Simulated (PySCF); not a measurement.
# LiN: the SCF solver's settings

Aim: find out which solver settings change the answer for LiN.

Method: each script names its method and basis; program: PySCF 2.14.0.

2 further runs of the same task are left out: 2 that didn't finish.

## (1) Starting geometry

LiN: 2 atoms, charge 0, spin multiplicity 1.

Bond lengths: Li1–N2 1.940 Å.

## (2) The base run

input.py reads:

```python
from pyscf import gto, scf

mol = gto.M(
    atom='Li 0 0 0; N 0 0 1.94',
    basis='sbkjc',
    ecp={'Li': 'sbkjc', 'N': 'sbkjc'},
    charge=0,
    spin=0,
    verbose=4,
)
mf = scf.RHF(mol)
mf.kernel()
mf.stability(internal=True, external=True)
mf.dip_moment()
print('orbital energies (hartree):', mf.mo_energy[..., max(0, mol.nelec[1]-3):mol.nelec[0]+3].round(4))
```

Launch:

```sh
$ OMP_NUM_THREADS=1 python input.py
```

The log of this run is left out.

Base result: E(SCF) = -9.705976 Eh, 11 cycles, μ = 7.57 D, internal stable; real -> complex unstable; RHF/RKS -> UHF/UKS unstable.

The bond length is a typed value, not an optimised one.

## (3) Initial guess atom

Edit 1 changes initial guess: minao → atom.

Edit input.py of step 2 so:

```diff
@@ -11,2 +11,3 @@
 mf = scf.RHF(mol)
+mf.init_guess = 'atom'
 mf.kernel()
```

Launch:

```sh
$ OMP_NUM_THREADS=1 python input.py
```

What it wrote, shortened:

```text
[lines on the frontier levels of each cycle are left out]
PySCF version 2.14.0

[INPUT] verbose = 4
[INPUT] num. atoms = 2
[INPUT] num. electrons = 6
[INPUT] charge = 0
[INPUT] spin (= nelec alpha-beta = 2S) = 0
[INPUT] symmetry False subgroup None
[INPUT] Mole.unit = angstrom
[INPUT] Symbol           X                Y                Z      unit          X                Y                Z       unit  Magmom
[INPUT]  1 Li     0.000000000000   0.000000000000   0.000000000000 AA    0.000000000000   0.000000000000   0.000000000000 Bohr   0.0
[INPUT]  2 N      0.000000000000   0.000000000000   1.940000000000 AA    0.000000000000   0.000000000000   3.666068681656 Bohr   0.0

nuclear repulsion = 1.36385879103093
number of shells = 8
number of NR pGTOs = 32
number of NR cGTOs = 16
basis = sbkjc
ecp = {'Li': 'sbkjc', 'N': 'sbkjc'}

******** <class 'pyscf.scf.hf.RHF'> ********
method = RHF
initial guess = atom
damping factor = 0
level_shift factor = 0
DIIS = <class 'pyscf.scf.diis.CDIIS'>
diis_start_cycle = 1
diis_space = 8
diis_damp = 0
SCF conv_tol = 1e-09
SCF conv_tol_grad = None
SCF max_cycles = 50
direct_scf = True
direct_scf_tol = 1e-13
Set gradient conv threshold to 3.16228e-05
Initial guess from superposition of atomic densities.
Spherically averaged atomic HF for {'N', 'Li'}

******** 1 electron system ********
Atomic HF for atom  Li  converged. SCF energy = -0.196036126279464

******** <class 'pyscf.scf.atom_hf.AtomSphAverageRHF'> ********
method = AtomSphAverageRHF
initial guess = minao
damping factor = 0
level_shift factor = 0
DIIS = <class 'pyscf.scf.diis.CDIIS'>
diis_start_cycle = 1
diis_space = 8
diis_damp = 0
SCF conv_tol = 1e-09
SCF conv_tol_grad = None
SCF max_cycles = 50
direct_scf = True
direct_scf_tol = 1e-13
atom = N
Set gradient conv threshold to 3.16228e-05
Initial guess from minao.
init E= -8.48442672094922
cycle= 1 E= -8.99377257131158  delta_E= -0.509  |g|=    0  |ddm|= 1.93
cycle= 2 E= -9.05693980378452  delta_E= -0.0632  |g|=    0  |ddm|= 0.568
cycle= 3 E= -9.06644983797089  delta_E= -0.00951  |g|=    0  |ddm|= 0.156
cycle= 4 E= -9.06648229729031  delta_E= -3.25e-05  |g|=    0  |ddm|= 0.0127
cycle= 5 E= -9.06648232688402  delta_E= -2.96e-08  |g|=    0  |ddm|= 0.00021
cycle= 6 E= -9.06648232967478  delta_E= -2.79e-09  |g|=    0  |ddm|= 4.62e-05
cycle= 7 E= -9.0664823304746  delta_E= -8e-10  |g|=    0  |ddm|= 2.03e-05
Extra cycle  E= -9.06648233122092  delta_E= -7.46e-10  |g|=    0  |ddm|= 6.71e-05
Atomic HF for atom  N  converged. SCF energy = -9.06648233122092

init E= -9.26984656403653

cycle= 1 E= -9.68509871205951  delta_E= -0.415  |g|= 0.238  |ddm|= 1.48
cycle= 2 E= -9.70244617301594  delta_E= -0.0173  |g|= 0.104  |ddm|= 0.501
cycle= 3 E= -9.70583504753423  delta_E= -0.00339  |g|= 0.00831  |ddm|= 0.128
cycle= 4 E= -9.70595581482142  delta_E= -0.000121  |g|= 0.00281  |ddm|= 0.0348
cycle= 5 E= -9.70597296801146  delta_E= -1.72e-05  |g|= 0.00125  |ddm|= 0.0139
cycle= 6 E= -9.70597633165097  delta_E= -3.36e-06  |g|= 0.000263  |ddm|= 0.00779
cycle= 7 E= -9.70597640183317  delta_E= -7.02e-08  |g|= 3.09e-05  |ddm|= 0.00107
cycle= 8 E= -9.70597640356891  delta_E= -1.74e-09  |g|= 5.95e-06  |ddm|= 0.000171
cycle= 9 E= -9.70597640359915  delta_E= -3.02e-11  |g|= 7.2e-07  |ddm|= 2.34e-05
Extra cycle  E= -9.70597640359961  delta_E= -4.58e-13  |g|= 3.88e-07  |ddm|= 1.74e-06
converged SCF energy = -9.70597640359961
rhf_internal: lowest eigs of H = [1.28382298e-07 7.35671679e-02 5.37116553e-01]
<class 'pyscf.scf.hf.RHF'> wavefunction is stable in the internal stability analysis
rhf_real2complex: lowest eigs of H = [-0.05670487 -0.04090525  0.12476566]
<class 'pyscf.scf.hf.RHF'> wavefunction has an real -> complex instability
rhf_external: lowest eigs of H = [-0.11491994 -0.10465921  0.0915089 ]
<class 'pyscf.scf.hf.RHF'> wavefunction has an RHF/RKS -> UHF/UKS instability
Dipole moment(X, Y, Z, Debye):  0.00000,  0.00000, -7.56971
orbital energies (hartree): [-0.8533 -0.317  -0.3014 -0.0098  0.0249  0.0417]
```

Run time: 0.65 s. Hardware: 1 thread of Arm Neoverse V2, shared host.

Outcome: E(SCF) = -9.705976 Eh (no change), 9 cycles, μ = 7.57 D, internal stable; real -> complex unstable; RHF/RKS -> UHF/UKS unstable.

## (4) Second-order solver on

Edit 2 changes second-order solver: off → on.

Edit input.py of step 2 so:

```diff
@@ -11,2 +11,3 @@
 mf = scf.RHF(mol)
+mf = mf.newton()
 mf.kernel()
```

Launch:

```sh
$ OMP_NUM_THREADS=1 python input.py
```

What it wrote:

```text
[... 20 set-up lines left out, the same as in an earlier log ...]
******** <class 'pyscf.soscf.newton_ah.SecondOrderRHF'> ********
method = SecondOrderRHF
[... 12 set-up lines left out, the same as in an earlier log ...]
******** <class 'pyscf.scf.hf.RHF'> Newton solver flags ********
SCF tol = 1e-09
conv_tol_grad = None
max. SCF cycles = 50
[... 2 set-up lines left out, the same as in an earlier log ...]
max_cycle_inner = 12
max_stepsize = 0.05
ah_start_tol = 1e+09
ah_level_shift = 0
ah_conv_tol = 1e-12
ah_lindep = 1e-14
ah_start_cycle = 1
ah_max_cycle = 40
ah_grad_trust_region = 2.5
kf_interval = 4
kf_trust_region = 5
canonicalization = True
Set conv_tol_grad to 3.16228e-05
[... 2 set-up lines left out, the same as in an earlier log ...]
[... 1 set-up line left out, the same as in an earlier log ...]
Initial guess E= -8.93518493615138  |g|= 1.11865
macro= 0  E= -9.56370933853896  delta_E= -0.628524  |g|= 0.641998  2 KF 14 JK
macro= 1  E= -9.70155933718152  delta_E= -0.13785  |g|= 0.101994  3 KF 12 JK
macro= 2  E= -9.70597362448803  delta_E= -0.00441429  |g|= 0.0140852  3 KF 9 JK
macro= 3  E= -9.70597640358093  delta_E= -2.77909e-06  |g|= 0.000136284  2 KF 7 JK
macro= 4  E= -9.70597640358093  delta_E= 0  |g|= 6.04286e-06  1 KF 2 JK
Canonicalize SCF orbitals
macro X = 5  E=-9.70597640358093  |g|= 6.04286e-06  total 12 KF 50 JK
converged SCF energy = -9.70597640358093
rhf_internal: lowest eigs of H = [1.28364855e-07 7.35672062e-02 5.37115333e-01]
<class 'pyscf.soscf.newton_ah.SecondOrderRHF'> wavefunction is stable in the internal stability analysis
rhf_real2complex: lowest eigs of H = [-0.05670489 -0.04090528  0.12476543]
<class 'pyscf.soscf.newton_ah.SecondOrderRHF'> wavefunction has an real -> complex instability
rhf_external: lowest eigs of H = [-0.11491998 -0.10465929  0.09150901]
<class 'pyscf.soscf.newton_ah.SecondOrderRHF'> wavefunction has an RHF/RKS -> UHF/UKS instability
Dipole moment(X, Y, Z, Debye):  0.00000, -0.00000, -7.56972
orbital energies (hartree): [-0.8533 -0.317  -0.3014 -0.0098  0.0249  0.0417]
```

It took 0.65 s on 1 thread of Arm Neoverse V2, shared host.

This run: E(SCF) = -9.705976 Eh (no change), 5 macro-iterations, μ = 7.57 D, internal stable; real -> complex unstable; RHF/RKS -> UHF/UKS unstable.

## (5) DIIS space 2

Edit 3 changes DIIS space: default → 2.

Edit input.py of step 2 so:

```diff
@@ -11,2 +11,3 @@
 mf = scf.RHF(mol)
+mf.diis_space = 2
 mf.kernel()
```

Launch:

```sh
$ OMP_NUM_THREADS=1 python input.py
```

What it wrote, shortened:

```text
[lines on the frontier levels of each cycle are left out]
[... 27 set-up lines left out, the same as in an earlier log ...]
diis_space = 2
[... 8 set-up lines left out, the same as in an earlier log ...]
init E= -8.66650133720082

cycle= 1 E= -8.93518493615138  delta_E= -0.269  |g|= 1.12  |ddm|= 2.36
cycle= 2 E= -9.45249283988747  delta_E= -0.517  |g|= 0.859  |ddm|= 2.19
cycle= 3 E= -9.68690105939372  delta_E= -0.234  |g|= 0.227  |ddm|= 0.837
cycle= 4 E= -9.70508679025574  delta_E= -0.0182  |g|= 0.0179  |ddm|= 0.326
cycle= 5 E= -9.70571323834235  delta_E= -0.000626  |g|= 0.00949  |ddm|= 0.0601
cycle= 6 E= -9.70595478894733  delta_E= -0.000242  |g|= 0.00326  |ddm|= 0.0519
cycle= 7 E= -9.70597112449926  delta_E= -1.63e-05  |g|= 0.00171  |ddm|= 0.0126
cycle= 8 E= -9.70597511135102  delta_E= -3.99e-06  |g|= 0.000915  |ddm|= 0.00522
cycle= 9 E= -9.70597596644321  delta_E= -8.55e-07  |g|= 0.000495  |ddm|= 0.00259
cycle= 10 E= -9.70597624187238  delta_E= -2.75e-07  |g|= 0.000291  |ddm|= 0.0011
cycle= 11 E= -9.70597635087814  delta_E= -1.09e-07  |g|= 0.000163  |ddm|= 0.000891
cycle= 12 E= -9.70597638950411  delta_E= -3.86e-08  |g|= 8.86e-05  |ddm|= 0.000489
cycle= 13 E= -9.70597639926376  delta_E= -9.76e-09  |g|= 4.84e-05  |ddm|= 0.00028
cycle= 14 E= -9.70597640199917  delta_E= -2.74e-09  |g|= 2.83e-05  |ddm|= 0.00011
cycle= 15 E= -9.70597640304447  delta_E= -1.05e-09  |g|= 1.64e-05  |ddm|= 8.44e-05
cycle= 16 E= -9.70597640344695  delta_E= -4.02e-10  |g|= 8.98e-06  |ddm|= 4.95e-05
Extra cycle  E= -9.70597640354221  delta_E= -9.53e-11  |g|= 5.25e-06  |ddm|= 2.49e-05
converged SCF energy = -9.70597640354221
rhf_internal: lowest eigs of H = [1.28391132e-07 7.35675466e-02 5.37116272e-01]
<class 'pyscf.scf.hf.RHF'> wavefunction is stable in the internal stability analysis
rhf_real2complex: lowest eigs of H = [-0.05670521 -0.04090489  0.12476553]
<class 'pyscf.scf.hf.RHF'> wavefunction has an real -> complex instability
rhf_external: lowest eigs of H = [-0.11492065 -0.10465863  0.09150732]
<class 'pyscf.scf.hf.RHF'> wavefunction has an RHF/RKS -> UHF/UKS instability
Dipole moment(X, Y, Z, Debye):  0.00000,  0.00000, -7.56970
orbital energies (hartree): [-0.8533 -0.317  -0.3014 -0.0098  0.0249  0.0417]
```

Run time: 0.65 s. Hardware: 1 thread of Arm Neoverse V2, shared host.

Result: E(SCF) = -9.705976 Eh (no change), 16 cycles, μ = 7.57 D, internal stable; real -> complex unstable; RHF/RKS -> UHF/UKS unstable.

## (6) Level shift 0.3 hartree

Edit 4 changes level shift: none → 0.3 hartree.

Edit input.py of step 2 so:

```diff
@@ -11,2 +11,3 @@
 mf = scf.RHF(mol)
+mf.level_shift = 0.3
 mf.kernel()
```

Launch:

```sh
$ OMP_NUM_THREADS=1 python input.py
```

What it wrote, shortened:

```text
[lines on the frontier levels of each cycle are left out]
[... 24 set-up lines left out, the same as in an earlier log ...]
level_shift factor = 0.3
[... 11 set-up lines left out, the same as in an earlier log ...]
init E= -8.66650133720082

cycle= 1 E= -9.38606583448385  delta_E= -0.72  |g|= 0.616  |ddm|= 2.26
cycle= 2 E= -9.63642290747709  delta_E= -0.25  |g|= 0.296  |ddm|= 1.06
cycle= 3 E= -9.67243886147082  delta_E= -0.036  |g|= 0.168  |ddm|= 0.287
cycle= 4 E= -9.69276180924364  delta_E= -0.0203  |g|= 0.0652  |ddm|= 0.264
cycle= 5 E= -9.700268023895  delta_E= -0.00751  |g|= 0.0426  |ddm|= 0.167
cycle= 6 E= -9.70426791599526  delta_E= -0.004  |g|= 0.0297  |ddm|= 0.15
cycle= 7 E= -9.70541400721416  delta_E= -0.00115  |g|= 0.0186  |ddm|= 0.0741
cycle= 8 E= -9.70583067474399  delta_E= -0.000417  |g|= 0.00916  |ddm|= 0.0451
cycle= 9 E= -9.70593168287591  delta_E= -0.000101  |g|= 0.00541  |ddm|= 0.0204
cycle= 10 E= -9.70596462739635  delta_E= -3.29e-05  |g|= 0.00243  |ddm|= 0.011
cycle= 11 E= -9.70597326425428  delta_E= -8.64e-06  |g|= 0.00139  |ddm|= 0.00599
cycle= 12 E= -9.70597569014199  delta_E= -2.43e-06  |g|= 0.000532  |ddm|= 0.00302
cycle= 13 E= -9.70597622749226  delta_E= -5.37e-07  |g|= 0.000287  |ddm|= 0.00149
cycle= 14 E= -9.70597635825632  delta_E= -1.31e-07  |g|= 0.000152  |ddm|= 0.000694
cycle= 15 E= -9.70597639300272  delta_E= -3.47e-08  |g|= 6.85e-05  |ddm|= 0.000356
cycle= 16 E= -9.70597640100343  delta_E= -8e-09  |g|= 3.4e-05  |ddm|= 0.000172
cycle= 17 E= -9.70597640296037  delta_E= -1.96e-09  |g|= 1.69e-05  |ddm|= 8.51e-05
cycle= 18 E= -9.70597640344492  delta_E= -4.85e-10  |g|= 8.24e-06  |ddm|= 4.27e-05
Extra cycle  E= -9.70597640356927  delta_E= -1.24e-10  |g|= 4.24e-06  |ddm|= 2.61e-05
converged SCF energy = -9.70597640356927
rhf_internal: lowest eigs of H = [1.28396082e-07 7.35672909e-02 5.37113110e-01]
<class 'pyscf.scf.hf.RHF'> wavefunction is stable in the internal stability analysis
rhf_real2complex: lowest eigs of H = [-0.05670492 -0.04090515  0.12476449]
<class 'pyscf.scf.hf.RHF'> wavefunction has an real -> complex instability
rhf_external: lowest eigs of H = [-0.11492005 -0.10465906  0.09150659]
<class 'pyscf.scf.hf.RHF'> wavefunction has an RHF/RKS -> UHF/UKS instability
Dipole moment(X, Y, Z, Debye): -0.00000, -0.00000, -7.56968
orbital energies (hartree): [-0.8533 -0.317  -0.3014 -0.0098  0.0249  0.0417]
```

Run time: 0.66 s. Hardware: 1 thread of Arm Neoverse V2, shared host.

Outcome: E(SCF) = -9.705976 Eh (no change), 18 cycles, μ = 7.57 D, internal stable; real -> complex unstable; RHF/RKS -> UHF/UKS unstable.

## (7) All runs together

```csv
run,E(SCF) (hartree),from base (eV),cycles,gap (eV),SCF dipole (D),after the SCF
base,-9.705976,0,11,7.93,7.57,"unstable: real -> complex, RHF/RKS -> UHF/UKS"
initial guess atom,-9.705976,0.0000,9,7.93,7.57,"unstable: real -> complex, RHF/RKS -> UHF/UKS"
second-order solver on,-9.705976,0.0000,5 macro,7.93,7.57,"unstable: real -> complex, RHF/RKS -> UHF/UKS"
DIIS space 2,-9.705976,0.0000,16,7.93,7.57,"unstable: real -> complex, RHF/RKS -> UHF/UKS"
level shift 0.3 hartree,-9.705976,0.0000,18,7.93,7.57,"unstable: real -> complex, RHF/RKS -> UHF/UKS"
```

Wall time on 1 thread of Arm Neoverse V2, shared host, start-up included: base 0.69 s; initial guess atom 0.65 s; second-order solver on 0.65 s; DIIS space 2 0.65 s; level shift 0.3 hartree 0.66 s.

Distance from each run's final energy (log10 hartree) by cycle:

```csv
run,cycle 1,cycle 2,cycle 3,cycle 5,cycle 8,cycle 12
base,-0.1,-0.6,-1.7,-3.8,-7.3,done
initial guess atom,-1.7,-2.5,-3.8,-5.5,-10.5,done
second-order solver on,-0.8,-2.4,-5.6,< -11,done,done
DIIS space 2,-0.1,-0.6,-1.7,-3.6,-5.9,-7.9
level shift 0.3 hartree,-0.5,-1.2,-1.5,-2.2,-3.8,-6.1
```

In words: No change of the SCF energy comes from initial guess atom or second-order solver on or DIIS space 2 or level shift 0.3 hartree. The base needs 11 cycles and the run with level shift 0.3 hartree needs 18.
